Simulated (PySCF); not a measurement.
**CO2 (carbon dioxide): levels of theory compared**

We compute a comparison of 6 runs (HF/STO-3G, HF/3-21G, B3LYP/6-31G*, B2PLYP/cc-pVTZ, wB97M-V/cc-pVTZ, SCS-MP2/cc-pVTZ) of CO2 (carbon dioxide). The job is set up through a Python script.

The results are computed with PySCF 2.14.0.

1 further run of the same task is left out (set aside as unsound or not needed).

## (1) The structure to begin with

CO2: 3 atoms, total charge 0, spin state singlet. SMILES: `O=C=O`. Geometry: relaxed at PBE0-D4/def2-TZVP.

Bond lengths: O1–C2 1.157 Å, C2–O3 1.157 Å. Angles: O1–C2–O3 180.0°.

## (2) The energy at HF/STO-3G (run 1)

File input.xyz:

```xyz
3
CO2
O      0.371620    -1.091900     0.088230
C      0.000120     0.000050     0.000070
O     -0.371750     1.091850    -0.088290
```

File input.py:

```python
from pyscf import gto

mol = gto.M(
    atom='input.xyz',
    spin=0,
    basis='sto-3g',
    verbose=3,
    max_memory=1860,
)

myscf = mol.RHF()
myscf.conv_tol = 1e-10
myscf.kernel()
if not myscf.converged:
    myscf = myscf.newton().run(myscf.mo_coeff, myscf.mo_occ)

etot = myscf.e_tot
print('E(%s) = %.9f' % ('HF', etot))
```

Started as:

```sh
$ OMP_NUM_THREADS=1 python input.py
```

Standard output:

```text
converged SCF energy = -185.063760120276
E(HF) = -185.063760120
```

Wall time 0.77 s (1 thread of Arm Neoverse V1, shared host); peak memory 0.12 GiB.

## (3) A single-point energy at HF/3-21G (run 2)

File job.py:

```python
from pyscf import gto

molecule = gto.M(
    atom='O 0.371620 -1.091900 0.088230; C 0.000120 0.000050 0.000070; O -0.371750 1.091850 -0.088290',
    basis='3-21g',
    spin=0,
    verbose=3,
    max_memory=1860,
)

hf = molecule.RHF()
hf.conv_tol = 1e-10
hf.kernel()
if not hf.converged:
    hf = hf.newton().run(hf.mo_coeff, hf.mo_occ)

e_final = hf.e_tot
print(f'total energy: {e_final:.8f} hartree')
```

Started as:

```sh
$ OMP_NUM_THREADS=1 python job.py
```

Standard output:

```text
converged SCF energy = -186.561252947733
total energy: -186.56125295 hartree
```

Run time: 0.74 s. Hardware: 1 thread of Arm Neoverse V1, shared host; peak memory 0.12 GiB.

Runs 3 to 5 aren't shown in full; the table further down has their settings and results.

## (4) A single-point energy at SCS-MP2/cc-pVTZ (run 6)

File calc.py:

```python
from pyscf import gto, mp

mol = gto.Mole()
mol.atom = 'O 0.371620 -1.091900 0.088230; C 0.000120 0.000050 0.000070; O -0.371750 1.091850 -0.088290'
mol.max_memory = 1860
mol.verbose = 3
mol.basis = 'cc-pvtz'
mol.build()

hf = mol.RHF()
hf.conv_tol = 1e-10
hf.kernel()
if not hf.converged:
    hf = hf.newton().run(hf.mo_coeff, hf.mo_occ)

pt = mp.MP2(hf, frozen=3).run()
energy = hf.e_tot + 1.2 * pt.e_corr_os + pt.e_corr_ss / 3
print(f'total energy: {energy:.8f} hartree')
```

Started as:

```sh
$ OMP_NUM_THREADS=1 python calc.py
```

Standard output:

```text
converged SCF energy = -187.707911671103
E(RMP2) = -188.307737618371  E_corr = -0.599825947267806
E(SCS-RMP2) = -188.288159045628  E_corr = -0.580247374525413
total energy: -188.28815905 hartree
```

Run time: 1.8 s. Hardware: 1 thread of Arm Neoverse V1, shared host; peak memory 0.2 GiB.

## (5) Overview of the runs

```
run                               level  integration grid  frozen core orbitals  energy (Eh)  dipole moment (D) of the reference  HOMO energy (eV)  LUMO energy (eV)  wall time
  1                           HF/STO-3G                 –                     –  -185.063760                                0.00            -10.74              9.04     0.77 s
  2                            HF/3-21G                 –                     –  -186.561253                                0.00            -14.19              5.72     0.74 s
  3  B3LYP/6-31G* (spherical functions)                 5                     –  -188.576883                                0.00            -10.06              1.06      3.6 s
  4                      B2PLYP/cc-pVTZ                 5                     3  -188.542077                                0.00            -12.16              2.57      8.7 s
  5                     wB97M-V/cc-pVTZ                 5                     –  -188.612690                                0.00            -12.94              3.32       31 s
  6                     SCS-MP2/cc-pVTZ                 –                     3  -188.288159                                0.00            -14.77              4.78      1.8 s
```

## (6) What came out

| quantity | value |
| --- | --- |
| run 6: total energy | -188.28816 Eh |
| run 6: dipole moment (Hartree–Fock density) | 0.00 D |
| run 6: HOMO energy (Hartree–Fock orbitals) | -14.77 eV |
| run 6: LUMO energy (Hartree–Fock orbitals) | 4.78 eV |
| run 6: HOMO–LUMO gap (Hartree–Fock orbitals) | 19.55 eV |
| run 6: correlation energy (3 core orbitals frozen) | -580.2 mEh |

In words: Over runs 1, 2, 3, 4, 5 the HOMO–LUMO gap runs from 11.12 eV (B3LYP/6-31G*) to 19.91 eV (HF/3-21G). The two ends differ in method and basis. Totals of different functionals can't be ranked against each other. In run 1 the basis is minimal, so the values are rough. All runs together took 47 s, the longest 31 s.
